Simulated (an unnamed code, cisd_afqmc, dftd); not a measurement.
Reaction: BHF2 (SMILES FBF) → BF2 (SMILES F[B]F, doublet) + H (doublet) (the B-H bond breaks)
Each species at its own B3LYP-D3(BJ)/def2-TZVP minimum (unnamed code).

Property: bond dissociation energy (enthalpy at 298 K, B3LYP-D3(BJ) rigid-rotor harmonic-oscillator terms), in kcal/mol. Open shells are spin-unrestricted; no spin-orbit coupling. Correlated methods leave the cores frozen. Rows without X2C or -DK are non-relativistic. AFQMC/CISD: phaseless, guided by CISD from CCSD amplitudes; bars are statistical, one sigma. Outlying blocks are dropped, and bars are widened where a walk drifts. Over all cases where full CI ran beside it in this data, AFQMC minus full CI had a median of +0.1 mEh and passed +0.4 mEh in a tenth of the cases. CBS(X,Y): correlation extrapolated as X^-3, Hartree-Fock from the larger set (Q,5: extrapolated as (X+1)exp(-9√X)). A bracket is a step between two methods taken in the basis named. The functionals are non-relativistic, so their misses hold any scalar relativity. '+ core + X2C': CCSD(T) terms for core correlation (cc-pwCVTZ) and scalar relativity (cc-pVTZ-DK). For partners of very few electrons the exact lower level stands in for a higher one.

```csv
level,program,bond dissociation energy (kcal/mol),difference against the last row
HF/cc-pVTZ,unnamed code,86.7,-22.2
HF/cc-pVQZ,unnamed code,86.4,-22.5
PBE-D3(BJ)/def2-TZVPD,unnamed code + dftd3,102.6,-6.3
B3LYP-D4/def2-TZVPD,unnamed code + dftd4,107.1,-1.8
CAM-B3LYP/def2-TZVPD,unnamed code,107.6,-1.3
CCSD(T)/cc-pVDZ,unnamed code,106.3,-2.6
CCSD(T)/cc-pVQZ,unnamed code,108.6,-0.3
CCSDT(Q)/cc-pVDZ,unnamed code,106.3,-2.6
"CCSD(T)/CBS(cc-pVQZ,cc-pV5Z) + [AFQMC/CISD - CCSD(T)]/cc-pVDZ + core + X2C",unnamed code + cisd_afqmc,108.5 ± 0.5,-0.4
"CCSD(T)/CBS(cc-pVQZ,cc-pV5Z) + [CCSDT(Q) - CCSD(T)]/cc-pVDZ + core + X2C",unnamed code,108.9,0.0
```
